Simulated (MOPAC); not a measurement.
**AM1 run of C3H4F2 (SMILES C/C(F)=C\F)**

What is the adiabatic ionisation energy of C3H4F2 at AM1? 

The calculation is run with MOPAC 23.2.5.

1 further run of the same task is left out (set aside as unsound or not needed).

## (1) The structure to begin with

C3H4F2 has 9 atoms, charge 0, and is taken as a singlet. As SMILES, `C/C(F)=C\F`. All atoms were displaced at random from a relaxed shape. The run starts from this shape.

Bond lengths: C1–C2 1.493 Å, C2–F3 1.345 Å, C2–C4 1.311 Å, C4–F5 1.344 Å, C1–H6 1.065 Å, C1–H7 1.118 Å, C1–H8 1.107 Å, C4–H9 1.065 Å. Some angles: C1–C2–F3 113.7°, C1–C2–C4 129.1°, F3–C2–C4 117.2°, C2–C4–F5 119.7°, C2–C1–H6 110.6°, C2–C1–H7 108.9°, C2–C1–H8 110.7°, C2–C4–H9 125.9°, F5–C4–H9 114.4°, H6–C1–H7 108.6°.

## (2) A geometry optimisation at AM1

job.mop

```
AM1 GNORM=0.01 MULLIK EF CYCLES=300 GRADIENTS DISP THREADS=1 AUX(PRECISION=6)
job C3H4F2
CC(F)=CF
C -0.099718 1 -0.902129 1 -0.718020 1
C 0.454763 1 0.202102 1 0.119161 1
F 1.795137 1 0.303392 1 0.062881 1
C -0.180313 1 1.066983 1 0.872507 1
F -1.519997 1 1.009472 1 0.968595 1
H -1.159142 1 -0.950833 1 -0.621375 1
H 0.334757 1 -1.872080 1 -0.370573 1
H 0.186587 1 -0.769211 1 -1.779260 1
H 0.268807 1 1.842885 1 1.447465 1
```

Started as:

```
mopac job.mop
```

job.out:

```text
MOPAC v23.2.5
AM1 CALCULATION RESULTS
[...]
 *  GNORM      - EXIT WHEN GRADIENT NORM DROPS BELOW 0.010
[...]
           Empirical Formula: C3 H4 F2  =     9 atoms
      MOLECULAR POINT GROUP   :   Cs
[...]
 CYCLE:     1 TIME:   0.000 TIME LEFT:  2.00D  GRAD.:   141.284 HEAT: -82.81558
[...]
 CYCLE:    35 TIME:   0.000 TIME LEFT:  2.00D  GRAD.:     0.014 HEAT: -88.32843
[...]
     SCF FIELD WAS ACHIEVED
[...]
                              SUM =        -88.32843 KCAL/MOL = FINAL HEAT OF FORMATION
          TOTAL ENERGY            =      -1409.35174 EV
          ELECTRONIC ENERGY       =      -3662.94233 EV
          CORE-CORE REPULSION     =       2253.59059 EV
          COSMO AREA              =        106.31 SQUARE ANGSTROMS
          COSMO VOLUME            =         90.39 CUBIC ANGSTROMS
          GRADIENT NORM           =          0.01382          =       0.00461 PER ATOM
          IONIZATION POTENTIAL    =          9.693505 EV
          HOMO LUMO ENERGIES (EV) =         -9.694  0.374
          NO. OF FILLED LEVELS    =         15
          MOLECULAR WEIGHT        =         78.0614         POINT GROUP:  Cs
[...]
                             CARTESIAN COORDINATES
   1    C       -0.098696363    -0.902339408    -0.707035768
   2    C        0.497394650     0.191175431     0.105018559
   3    F        1.848484473     0.301616050     0.053897290
   4    C       -0.212500482     1.062231861     0.873760136
   5    F       -1.555031227     1.010631386     0.970696785
   6    H       -1.209477829    -0.906670892    -0.590510515
   7    H        0.308806854    -1.889869156    -0.376647689
   8    H        0.156431550    -0.759606659    -1.786384295
   9    H        0.256158763     1.864431630     1.466254528
           Empirical Formula: C3 H4 F2  =     9 atoms
      MOLECULAR POINT GROUP   :   Cs
[...]
              NET ATOMIC CHARGES AND DIPOLE CONTRIBUTIONS
  ATOM NO.   TYPE          CHARGE      No. of ELECS.   s-Pop       p-Pop
    1          C          -0.200297        4.2003     1.21787     2.98243
    2          C           0.004166        3.9958     1.20632     2.78951
    3          F          -0.105094        7.1051     1.91708     5.18802
    4          C          -0.060469        4.0605     1.22416     2.83631
    5          F          -0.104574        7.1046     1.91338     5.19119
    6          H           0.105318        0.8947     0.89468
    7          H           0.100849        0.8992     0.89915
    8          H           0.100831        0.8992     0.89917
    9          H           0.159270        0.8407     0.84073
 DIPOLE           X         Y         Z       TOTAL
 POINT-CHG.    -0.176    -0.412    -0.311     0.545
 HYBRID         0.060     0.053     0.036     0.088
 SUM           -0.116    -0.359    -0.275     0.467
[...]
 * JOB ENDED NORMALLY *
[...]
```

Wall time 0.1 s (1 thread of Arm Neoverse N1, shared host).

Steps, from the record of the run:

| step | energy from the first frame kept (eV) | largest force (eV/Å) |
| --- | --- | --- |
| 0 | 0.0000 | 3.8054 |
| 2 | -0.2118 | 1.3587 |
| 4 | -0.2314 | 0.5489 |
| 6 | -0.2350 | 0.2507 |
| 8 | -0.2363 | 0.1475 |
| 10 | -0.2377 | 0.0868 |
| 12 | -0.2386 | 0.0926 |
| 14 | -0.2390 | 0.0161 |
| 16 | -0.2390 | 0.0061 |
| 18 | -0.2391 | 0.0037 |
| 20 | -0.2391 | 0.0026 |
| 22 | -0.2391 | 0.0014 |
| 24 | -0.2391 | 0.0005 |
| 26 | -0.2391 | 0.0004 |
| 28 | -0.2391 | 0.0004 |
| 30 | -0.2391 | 0.0003 |
| 32 | -0.2391 | 0.0003 |
| 34 | -0.2391 | 0.0003 |

After the run. Bond lengths: C1–C2 1.487 Å, C2–F3 1.357 Å, C2–C4 1.361 Å, C4–F5 1.347 Å, C1–H6 1.117 Å, C1–H7 1.118 Å, C1–H8 1.118 Å, C4–H9 1.102 Å. Some angles: C1–C2–F3 116.0°, C1–C2–C4 124.7°, F3–C2–C4 119.2°, C2–C4–F5 122.4°, C2–C1–H6 110.2°, C2–C1–H7 110.0°, C2–C1–H8 110.0°, C2–C4–H9 123.2°, F5–C4–H9 114.4°, H6–C1–H7 109.2°.

## (3) The doublet cation: a geometry optimisation at AM1

mol.mop

```
AM1 DISP DOUBLET GNORM=0.05 CHARGE=1 CYCLES=300 THREADS=1 AUX(PRECISION=6)
optimise of C3H4F2

C -0.098696 1 -0.902339 1 -0.707036 1
C 0.497395 1 0.191175 1 0.105019 1
F 1.848484 1 0.301616 1 0.053897 1
C -0.212500 1 1.062232 1 0.873760 1
F -1.555031 1 1.010631 1 0.970697 1
H -1.209478 1 -0.906671 1 -0.590511 1
H 0.308807 1 -1.889869 1 -0.376648 1
H 0.156432 1 -0.759607 1 -1.786384 1
H 0.256159 1 1.864432 1 1.466255 1
```

Started as:

```
mopac mol.mop
```

mol.out, cut to the lines that bear on the results:

```text
MOPAC v23.2.5
AM1 CALCULATION RESULTS
[...]
 *  GNORM      - EXIT WHEN GRADIENT NORM DROPS BELOW 0.050
[...]
           Empirical Formula: C3 H4 F2  =     9 atoms
      MOLECULAR POINT GROUP   :   Cs
[...]
 CYCLE:     1 TIME:   0.008 TIME LEFT:  2.00D  GRAD.:   212.047 HEAT:  128.5286
[...]
 CYCLE:    24 TIME:   0.004 TIME LEFT:  2.00D  GRAD.:     0.039 HEAT:  121.5475
[...]
     SCF FIELD WAS ACHIEVED
[...]
                              SUM =        121.54749 KCAL/MOL = FINAL HEAT OF FORMATION
          TOTAL ENERGY            =      -1400.25066 EV
          ELECTRONIC ENERGY       =      -3656.25332 EV
          CORE-CORE REPULSION     =       2256.00267 EV
          COSMO AREA              =        106.93 SQUARE ANGSTROMS
          COSMO VOLUME            =         91.14 CUBIC ANGSTROMS
          GRADIENT NORM           =          0.03870          =       0.01290 PER ATOM
          IONIZATION POTENTIAL    =         16.526202 EV
          ALPHA SOMO LUMO (EV)    =        -16.526 -7.451
          BETA  SOMO LUMO (EV)    =        -18.835 -8.507
          NO. OF ALPHA ELECTRONS  =         15
          NO. OF BETA  ELECTRONS  =         14
          MOLECULAR WEIGHT        =         78.0614         POINT GROUP:  Cs
[...]
                             CARTESIAN COORDINATES
[...]
              NET ATOMIC CHARGES AND DIPOLE CONTRIBUTIONS
  ATOM NO.   TYPE          CHARGE      No. of ELECS.   s-Pop       p-Pop
    1          C          -0.295028        4.2950     1.23496     3.06007
    2          C           0.271566        3.7284     1.25539     2.47304
    3          F           0.042470        6.9575     1.90874     5.04879
    4          C           0.120570        3.8794     1.27765     2.60178
    5          F           0.055583        6.9444     1.90261     5.04181
    6          H           0.165849        0.8342     0.83415
    7          H           0.198163        0.8018     0.80184
    8          H           0.198394        0.8016     0.80161
    9          H           0.242433        0.7576     0.75757
 DIPOLE           X         Y         Z       TOTAL
 POINT-CHG.    -0.016    -0.331    -0.258     0.420
 HYBRID         0.090     0.087     0.059     0.139
 SUM            0.075    -0.244    -0.198     0.323
[...]
                    (S**2)  =    0.754133
[...]
 * JOB ENDED NORMALLY *
[...]
```

It took 0.1 s on 1 thread of Arm Neoverse N1, shared host.

Steps, from the record of the run:

| step | energy from the first frame kept (eV) | largest force (eV/Å) |
| --- | --- | --- |
| 0 | 0.0000 | 6.2400 |
| 1 | -0.2079 | 2.7487 |
| 2 | -0.2573 | 1.6032 |
| 3 | -0.2816 | 1.1358 |
| 4 | -0.2961 | 0.4947 |
| 5 | -0.2994 | 0.4071 |
| 6 | -0.2997 | 0.3395 |
| 7 | -0.3000 | 0.3643 |
| 8 | -0.3017 | 0.2363 |
| 9 | -0.3022 | 0.1713 |
| 10 | -0.3024 | 0.1141 |
| 11 | -0.3026 | 0.0270 |
| 12 | -0.3027 | 0.0272 |
| 13 | -0.3027 | 0.0160 |
| 14 | -0.3027 | 0.0062 |
| 15 | -0.3027 | 0.0046 |
| 16 | -0.3027 | 0.0047 |
| 17 | -0.3027 | 0.0048 |
| 18 | -0.3027 | 0.0031 |
| 19 | -0.3027 | 0.0028 |
| 20 | -0.3027 | 0.0026 |
| 21 | -0.3027 | 0.0037 |
| 22 | -0.3027 | 0.0011 |
| 23 | -0.3027 | 0.0010 |

After the run. Bond lengths: C1–C2 1.468 Å, C2–F3 1.318 Å, C2–C4 1.450 Å, C4–F5 1.305 Å, C1–H6 1.120 Å, C1–H7 1.130 Å, C1–H8 1.130 Å, C4–H9 1.114 Å. Some angles: C1–C2–F3 119.7°, C1–C2–C4 123.4°, F3–C2–C4 116.9°, C2–C4–F5 120.6°, C2–C1–H6 111.8°, C2–C1–H7 110.3°, C2–C1–H8 110.3°, C2–C4–H9 121.9°, F5–C4–H9 117.5°, H6–C1–H7 109.2°.

## (4) Outcome

Level: AM1.

```
                                                               quantity           value
                                    run 1, AM1: total energy at the end    -51.79272 Eh
                                              run 1, AM1: dipole moment          0.47 D
                                                run 1, AM1: HOMO energy        -9.69 eV
                                                run 1, AM1: LUMO energy         0.37 eV
                                              run 1, AM1: HOMO–LUMO gap        10.07 eV
                                          run 1, AM1: heat of formation  -88.3 kcal/mol
                                doublet cation: total energy at the end    -51.45826 Eh
                             doublet cation: HOMO energy (over α and β)       -16.53 eV
                             doublet cation: LUMO energy (over α and β)        -8.51 eV
                                      doublet cation: heat of formation  121.5 kcal/mol
                                                   doublet cation: ⟨S²⟩           0.754
adiabatic ionisation energy (to the doublet cation, no zero-point term)        9.101 eV
```

What this shows: The adiabatic ionisation energy (to the doublet cation, no zero-point term) is 9.10 eV (210 kcal/mol). The optimisation (run 1, AM1) took 34 steps and changed the energy by -0.239 eV. The optimisation (doublet cation) took 23 steps and changed the energy by -0.303 eV.
